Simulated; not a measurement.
Consider the substitution at a C–O bond: `O=COCC1CO1` + H–F → `FCC1CO1` + `O=CO`.

Program: an electronic-structure code. Geometries: PBE0-D4/def2-TZVP. ΔE: electronic, gas phase. CCSD(T)/CBS adds triple-zeta CCSD(T) − MP2 to the extrapolated MP2 energy (def2 sets, frozen cores). This one scheme is used for every species. Each species was taken in one conformer, which may not be the lowest.

`O=COCC1CO1`:

```xyz
13

O    -1.281   -0.651    1.681
C    -1.921   -0.534    0.679
O    -1.606    0.218   -0.376
C    -0.377    0.949   -0.298
C     0.769    0.118   -0.795
C     1.657   -0.570    0.134
O     2.048    0.642   -0.497
H    -2.883   -1.032    0.487
H    -0.191    1.270    0.727
H    -0.523    1.822   -0.936
H     0.658   -0.275   -1.804
H     1.456   -0.501    1.198
H     2.193   -1.455   -0.199
```

H–F:

```xyz
2

F    -0.364    0.273   -0.068
H     0.364   -0.273    0.068
```

`FCC1CO1`:

Cartesian coordinates in Å:
```
F -0.021 -0.656 -2.038
C -0.643 0.077 -1.045
C 0.350 0.426 0.020
C 0.504 -0.413 1.201
O -0.222 0.805 1.259
H -1.455 -0.520 -0.621
H -1.060 0.979 -1.503
H 1.194 1.033 -0.302
H 1.449 -0.414 1.736
H -0.095 -1.316 1.293
```

`O=CO`:

Z-matrix (Å, degrees):
```
C
O 1 1.194
O 1 1.335 2 125.1
H 1 1.099 2 125.1 3 -180.0
H 3 0.969 1 107.3 2 0.0
```

| species | CCSD(T)/CBS(def2) energy (Eh) |
| --- | --- |
| `O=COCC1CO1` | -381.28486 |
| H–F | -100.39570 |
| `FCC1CO1` | -292.07179 |
| `O=CO` | -189.60296 |

Question: Work out ΔE.

Answer: ΔE = (-292.07179) + (-189.60296) − (-381.28486) − (-100.39570) = 0.00581 Eh = +15.3 kJ/mol.

Largest T1 diagnostic among the species: 0.016.

The D4 term adds +9.8 kJ/mol with B3LYP and +5.7 kJ/mol with PBE0; it sums over pairs of atoms, weighted by their polarisabilities, and B3LYP, whose exchange is more repulsive, gets the larger term. In def2-TZVPP, CCSD(T) changes the Hartree–Fock value by +21.6 kJ/mol (the triples alone add +3.5 kJ/mol) and MP2 changes it by +26.9 kJ/mol.

B3LYP here is the variant with VWN-RPA as its local correlation; programs differ in this.

Wall times of runs on species here (2 to 13 atoms): PBE0-D4/def2-TZVPP single point (4 runs), 0.15 to 9.5 s each on 2 to 4 threads, plus one NVIDIA H100 GPU for one of the runs; CCSD(T)/def2-TZVPP single point (4 runs), 0.25 s to 2.6 min each on 2 to 4 threads, plus one NVIDIA H100 GPU for one of the runs; PBE0-D4/def2-TZVP relaxation (4 runs), 0.76 to 85 s each on 2 to 4 threads, plus one NVIDIA H100 GPU for one of the runs; PBE0-D4/def2-TZVP vibrational analysis (3 runs), 1.2 s to 4.1 min each on 2 to 4 threads. They ran on various AMD EPYC and Intel Xeon processors (where recorded). Some hosts and some GPUs were shared, and the program was a development build.
